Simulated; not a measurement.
in.yaml

```yaml
crystal:
  periodic: [false, false, false]
  atoms:
    - {symbol: Ge, position_ang: [0.000000, -0.045686, 0.670336]}
    - {symbol: O, position_ang: [0.000000, 0.594971, -1.077299]}
    - {symbol: O, position_ang: [0.000000, -0.387547, -1.966143]}
basis:
  gaussian: {orbitals: cc-pVDZ}
magnetization: {spin_polarized: false, initial_magnetization: 4}
correlation: {method: mp2, electrons: outside_noble_gas}
scf: {lower_state_search: light}
output: {forces: true}
```

```sh
$ dft run in.yaml --threads 1 --pin off --events-out ev --progress --plain --max-ram 2393MiB
```

(1) Roughly how long does this take on 1 thread of Arm Neoverse V1, shared host, and how much host memory?

```
593 factors; integrals over basis functions are off by at most 7.8e-4 eV
mean field evaluation 1: about -60538.6550 eV, gradient 2.0e1 eV
mean field evaluation 2: about -60538.7081 eV, gradient 2.0e1 eV
mean field evaluation 4: about -60539.9514 eV, gradient 3.3e0 eV
mean field evaluation 8: about -60540.1297 eV, gradient 1.6e0 eV
mean field evaluation 16: about -60540.4124 eV, gradient 4.2e-1 eV
mean field evaluation 32: about -60530.3086 eV, gradient 3.7e1 eV
mean field evaluation 64: about -60539.0603 eV, gradient 1.3e1 eV
mean field evaluation 96: about -60540.3884 eV, gradient 5.4e-1 eV
mean field evaluation 128: about -60540.4657 eV, gradient 6.5e-1 eV
mean field evaluation 160: about -60540.1960 eV, gradient 2.6e-1 eV
mean field evaluation 192: about -60538.7055 eV, gradient 9.9e0 eV
mean field -60540.51036768 eV, -2224.8227201805 hartree, gradient 2.1e-6 eV, S^2 6.000000; 13 other end points of the search recorded, 0 dependent functions left out
mean field evaluation 224: about -60538.9345 eV, gradient 1.6e1 eV
mean field evaluation 256: about -60540.2726 eV, gradient 6.3e0 eV
mean field evaluation 288: about -60540.7248 eV, gradient 5.4e-2 eV
16 core orbitals not correlated: weight in the atoms' cores, before any rotation towards them, 0.981 or more for the frozen orbitals, at most 0.017 for the correlated occupied ones
reference -60540.51036768 eV, -2224.8227201805 hartree; 10, 6 occupied and 29, 33 virtual orbitals, 593 factors
second order -10.42955086 eV of doubles, -0.17268191 eV of singles
the calculation of the forces begins
mean field evaluation 320: about -60540.4439 eV, gradient 3.6e-1 eV
Total energy: -60551.11260045 eV, -2225.2123450484 hartree
Atom 0 at     0.000000    -0.045686     0.670336 Å, force     0.000000    -1.285624     4.116636 eV/Å
Atom 1 at     0.000000     0.594971    -1.077299 Å, force    -0.000000    -1.541493    -6.276705 eV/Å
Atom 2 at     0.000000    -0.387547    -1.966143 Å, force     0.000000     2.827117     2.160069 eV/Å
Dipole moment:     0.000000     0.013797    -0.077428 e Å
```

Forces (eV/Å):
```
Ge   0.000 -1.286  4.117
O    0.000 -1.541 -6.277
O    0.000  2.827  2.160
```

Answers

(1) 11 s wall and 0.22 GiB.
